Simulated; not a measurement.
in.yaml

```yaml
crystal:
  periodic: [false, false, false]
  atoms:
    - {symbol: Na, position_ang: [0.000000, 0.000000, 0.000000]}
    - {symbol: Mg, position_ang: [0.000000, 0.000000, 3.241700]}
basis:
  gaussian: {orbitals: def2-mTZVP}
total_charge: -1
magnetization: {spin_polarized: false, initial_magnetization: 4}
correlation: {method: sc_nevpt2, electrons: valence, active_space: {window: {electrons: 6, orbitals: 7}, states: [{multiplicity: 5, weights: [1, 1, 0.5]}, {multiplicity: 7, weights: [1]}]}}
```

```sh
$ dft run in.yaml --threads 1 --pin off --events-out ev --progress --plain --max-ram 2393MiB
```

Question: Roughly how long does this take on 1 thread of Arm Neoverse V2, shared host, and how much host memory?

Answer: 5.5 s wall and 0.19 GiB.

```
499 factors; integrals over basis functions are off by at most 2.5e-7 eV
mean field evaluation 1: about -9827.8778 eV, gradient 8.2e0 eV
mean field evaluation 2: about -9828.6103 eV, gradient 7.8e0 eV
mean field evaluation 4: about -9830.7994 eV, gradient 1.2e0 eV
mean field evaluation 8: about -9830.9587 eV, gradient 4.7e-1 eV
mean field evaluation 16: about -9830.9736 eV, gradient 8.3e-2 eV
mean field evaluation 32: about -9831.1471 eV, gradient 7.6e-1 eV
mean field evaluation 64: about -9831.4216 eV, gradient 2.3e0 eV
mean field evaluation 96: about -9830.4338 eV, gradient 8.1e-1 eV
mean field evaluation 128: about -9830.9742 eV, gradient 1.7e-6 eV
mean field evaluation 160: about -9830.5612 eV, gradient 7.6e-1 eV
mean field evaluation 192: about -9830.9507 eV, gradient 3.0e-1 eV
mean field evaluation 224: about -9830.4340 eV, gradient 1.7e0 eV
mean field evaluation 256: about -9830.5590 eV, gradient 2.5e0 eV
mean field evaluation 288: about -9831.7849 eV, gradient 4.0e-6 eV
mean field -9831.78494673 eV, -361.3114325691 hartree, gradient 2.8e-6 eV, S^2 6.000000; 13 other end points of the search recorded, 0 dependent functions left out
reference -9831.78494673 eV, -361.3114325691 hartree; 14, 10 occupied and 14, 18 virtual orbitals, 499 factors
state -9831.65392477 eV, -361.3066176009 hartree
state -9831.64306941 eV, -361.3062186738 hartree
state -9830.79413861 eV, -361.2750210421 hartree
state -9831.65392477 eV, -361.3066176009 hartree; corrected -9835.68244443 eV, -361.4546629677 hartree
state -9831.64306941 eV, -361.3062186738 hartree; corrected -9835.67216629 eV, -361.4542852530 hartree
state -9830.79413861 eV, -361.2750210421 hartree; corrected -9834.88447397 eV, -361.4253380941 hartree
state -9799.83697322 eV, -360.1373661977 hartree
state -9799.83697322 eV, -360.1373661977 hartree; corrected -9804.38121524 eV, -360.3043640119 hartree
state -9831.53068012 eV, -361.3020884434 hartree
state -9831.52561026 eV, -361.3019021297 hartree
state -9830.63708637 eV, -361.2692494791 hartree
state -9831.53068012 eV, -361.3020884434 hartree; corrected -9835.74227364 eV, -361.4568616508 hartree
state -9831.52561026 eV, -361.3019021297 hartree; corrected -9835.73820139 eV, -361.4567119984 hartree
state -9830.63708637 eV, -361.2692494791 hartree; corrected -9834.94769455 eV, -361.4276614077 hartree
state -9799.54505922 eV, -360.1266385561 hartree
state -9799.54505922 eV, -360.1266385561 hartree; corrected -9804.72218084 eV, -360.3168942665 hartree
state -9831.53068012 eV, -361.3020884434 hartree; corrected -9835.74227364 eV, -361.4568616508 hartree
state -9831.52561026 eV, -361.3019021297 hartree; corrected -9835.73820139 eV, -361.4567119984 hartree
state -9830.63708637 eV, -361.2692494791 hartree; corrected -9834.94769455 eV, -361.4276614077 hartree
state -9799.54505922 eV, -360.1266385561 hartree; corrected -9804.72218084 eV, -360.3168942665 hartree
WARN: the results are in doubt because another end's mean lies 0.175 eV lower, and its corrected mean 0.142 eV higher
Total energy: -9826.76471519 eV, -361.1269424627 hartree
In doubt: another end's mean lies 0.175 eV lower, and its corrected mean 0.142 eV higher
```

Natural occupations, averaged over the states: 1.7141 1.0000 0.9910 0.8150 0.7143 0.7122 0.0534.

The total printed last is the weighted mean of the 4 states, 8.978 eV above the lowest of them, and is no single state's energy.
